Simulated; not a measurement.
[SiH5]- (SiH5⁻). Charge -1, multiplicity 1. Geometry relaxed at PBE0-D4/def2-TZVPD.

```tsv
atom	x (Å)	y (Å)	z (Å)
Si1	0.0000	0.0000	0.0000
H2	-0.6604	0.3779	1.4326
H3	0.6604	-0.3779	-1.4326
H4	-1.3920	-0.3132	-0.5591
H5	0.8227	-1.1052	0.6709
H6	0.5694	1.4184	-0.1117
```

(1) Estimate the harmonic wavenumbers at RKS PBE0-D4/def2-TZVPD (unscaled). Is this a minimum?

Answers

(1) 512, 512, 951, 1012, 1012, 1182, 1182, 1355, 1498, 1936, 1936, 1961 cm⁻¹. Yes, no mode is imaginary beyond noise. Zero-point energy 90.0 kJ/mol. Hardware: 4 threads of Arm Neoverse V2 on a shared host. Wall time 8 s.
